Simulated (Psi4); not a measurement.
# PBE/def2-SVP (sweep point 8) run of C2H4S (thiirane)

Aim: the vertical ionisation energy of C2H4S (thiirane) at PBE/def2-SVP (sweep point 8), from 2 runs. 

Program for the calculation: Psi4 1.11.

## 1. The structure to begin with

C2H4S: 7 atoms, total charge 0, spin state singlet. SMILES: `C1CS1`. The shape is that of a PBE0-D4/def2-TZVP optimisation.

Bond lengths: C1–C2 1.478 Å, C1–S3 1.802 Å, C2–S3 1.802 Å, C1–H4 1.084 Å, C1–H5 1.084 Å, C2–H6 1.084 Å, C2–H7 1.084 Å. Some angles: C1–C2–S3 65.8°, C2–C1–S3 65.8°, C1–S3–C2 48.4°, C1–C2–H6 118.1°, C1–C2–H7 118.1°, S3–C2–H6 115.4°, S3–C2–H7 115.4°, C2–C1–H4 118.1°, C2–C1–H5 118.1°, S3–C1–H4 115.4°.

## 2. A single-point energy at PBE/def2-SVP (sweep point 8)

c2h4s.py reads:

```python
import psi4

psi4.set_memory(1600000000)
psi4.set_num_threads(1)
psi4.set_output_file('output.dat', False)

geom = psi4.geometry("""
C     -0.97466404     0.23334338    -0.98299774
C      1.13527187    -0.06818132     0.82291904
S     -1.69718193    -1.74535105     1.69145606
H     -0.84799570    -0.73402632    -2.78419019
H     -1.95029185     2.03381774    -1.03420931
H      1.61628275     1.52410191     2.01849206
H      2.71857890    -1.24372325     0.26849229
units au
symmetry c1
""")

options = {'puream': True, 'scf_type': 'pk', 'dft_radial_points': 99, 'dft_spherical_points': 590}
psi4.set_options(options)

result = psi4.energy("pbe/def2-SVP")
print('E =', round(result, 9))
```

Run with:

```
python c2h4s.py
```

output.dat, shortened:

```text
[...]
  Running in c1 symmetry.
[...]
  Nuclear repulsion =  101.815066976049138
[...]
  Multiplicity = 1
[...]
  Nalpha       = 16
  Nbeta        = 16
[...]
    Number of basis functions: 66
[...]
   @RKS iter   1:  -475.95250473160303    2.08563e-01   1.23033e-02 ADIIS/DIIS
[...]
   @RKS iter   8:  -476.31788629894356   -5.78207e-08   6.72128e-07 DIIS
[...]
    Orbital Energies [Eh]
    ---------------------
    Doubly Occupied:
       1A    -88.015016     2A     -9.932843     3A     -9.932823
       4A     -7.660810     5A     -5.689628     6A     -5.686084
       7A     -5.675888     8A     -0.793998     9A     -0.552977
      10A     -0.551524    11A     -0.443559    12A     -0.407423
      13A     -0.339036    14A     -0.290304    15A     -0.285444
      16A     -0.186642
[...]
  @RKS Final Energy:  -476.31788629894356
   => Energetics <=
    Nuclear Repulsion Energy =            101.8150669760491382
    One-Electron Energy =                -856.5856103991542341
    Two-Electron Energy =                 316.1915067532882517
    DFT Exchange-Correlation Energy =     -37.7388496291267259
    Empirical Dispersion Energy =           0.0000000000000000
    VV10 Nonlocal Energy =                  0.0000000000000000
    Total Energy =                       -476.3178862989435629
[...]
 Multipole Moments:
 ------------------------------------------------------------------------------------
     Multipole            Electronic (a.u.)      Nuclear  (a.u.)        Total (a.u.)
 ------------------------------------------------------------------------------------
 L = 1.  Multiply by 2.5417464519 to convert [e a0] to [Debye]
 Dipole X            :         -2.0397723            2.4299375            0.3901652
 Dipole Y            :         -2.0976597            2.4988984            0.4012386
 Dipole Z            :          2.0328946           -2.4217460           -0.3888514
 Magnitude           :                                                    0.6814886
[...]
```

Standard output:

```text
E = -476.317886299
```

Wall time 11 s (1 thread of Intel Xeon at 2.70GHz, shared host); peak memory 0.94 GiB.

## 3. The doublet cation

calc.py reads:

```python
import psi4

psi4.set_memory('1600 MB')
psi4.set_num_threads(1)
psi4.core.set_output_file('run.log', False)

molecule = psi4.geometry("""
1 2
C     -0.97466404     0.23334338    -0.98299774
C      1.13527187    -0.06818132     0.82291904
S     -1.69718193    -1.74535105     1.69145606
H     -0.84799570    -0.73402632    -2.78419019
H     -1.95029185     2.03381774    -1.03420931
H      1.61628275     1.52410191     2.01849206
H      2.71857890    -1.24372325     0.26849229
units bohr
symmetry c1
""")

options = {'basis': 'def2-SVP', 'reference': 'uks', 'puream': True, 'scf_type': 'pk', 'dft_radial_points': 99, 'dft_spherical_points': 590, 'maxiter': 100}
psi4.set_options(options)

result = psi4.energy("pbe")
print(f'pbe energy: {result:.10f} Eh')
```

Run with:

```
python calc.py
```

run.log, shortened:

```text
[...]
  Running in c1 symmetry.
[...]
  Nuclear repulsion =  101.815066976049138
[...]
  Multiplicity = 2
[...]
  Nalpha       = 16
  Nbeta        = 15
[...]
    Number of basis functions: 66
[...]
   @UKS iter   1:  -475.60610984213770    5.54958e-01   1.25110e-02 ADIIS/DIIS
[...]
   @UKS iter   9:  -475.99055251847409   -1.74757e-08   3.36410e-07 DIIS
[...]
   @S^2 Observed:                7.532861604E-01
[...]
    Orbital Energies [Eh]
    ---------------------
    Alpha Occupied:
       1A    -88.372277     2A    -10.184530     3A    -10.184513
       4A     -8.015047     5A     -6.044782     6A     -6.038738
       7A     -6.034402     8A     -1.085865     9A     -0.843072
      10A     -0.801458    11A     -0.701656    12A     -0.674207
      13A     -0.581014    14A     -0.572137    15A     -0.558303
      16A     -0.528151
    Alpha Virtual:
      17A     -0.283935    18A     -0.231045    19A     -0.147195
      20A     -0.143148    21A     -0.110543    22A     -0.041681
      23A     -0.038606    24A      0.064513    25A      0.111100
[...]
  @UKS Final Energy:  -475.99055251847409
   => Energetics <=
    Nuclear Repulsion Energy =            101.8150669760491382
    One-Electron Energy =                -847.2280825642176296
    Two-Electron Energy =                 306.8417197006793913
    DFT Exchange-Correlation Energy =     -37.4192566309849965
    Empirical Dispersion Energy =           0.0000000000000000
    VV10 Nonlocal Energy =                  0.0000000000000000
    Total Energy =                       -475.9905525184740895
[...]
 Multipole Moments:
 ------------------------------------------------------------------------------------
     Multipole            Electronic (a.u.)      Nuclear  (a.u.)        Total (a.u.)
 ------------------------------------------------------------------------------------
 L = 1.  Multiply by 2.5417464519 to convert [e a0] to [Debye]
 Dipole X            :         -2.1298810            2.4299375            0.3000565
 Dipole Y            :         -2.1903198            2.4988984            0.3085785
 Dipole Z            :          2.1226908           -2.4217460           -0.2990552
 Magnitude           :                                                    0.5241075
[...]
```

On the terminal:

```text
pbe energy: -475.9905525185 Eh
```

Run time: 16 s. Hardware: 1 thread of Intel Xeon at 2.70GHz, shared host; peak memory 0.94 GiB.

## 4. Results

At PBE/def2-SVP (sweep point 8):

| quantity | value |
| --- | --- |
| singlet C2H4S: total energy | -476.31789 Eh |
| singlet C2H4S: dipole moment | 1.73 D |
| singlet C2H4S: HOMO energy | -5.08 eV |
| singlet C2H4S: LUMO energy | -0.34 eV |
| singlet C2H4S: HOMO–LUMO gap | 4.74 eV |
| doublet cation: total energy | -475.99055 Eh |
| doublet cation: HOMO energy (highest over α and β) | -14.37 eV |
| doublet cation: LUMO energy (lowest over α and β) | -12.60 eV |
| doublet cation: ⟨S²⟩ | 0.753 |
| vertical ionisation energy (to the doublet cation) | 8.907 eV |

In words: The vertical ionisation energy comes to 8.91 eV (205 kcal/mol). −ε(HOMO) before ionisation, 5.08 eV, is 3.83 eV below this ionisation energy.
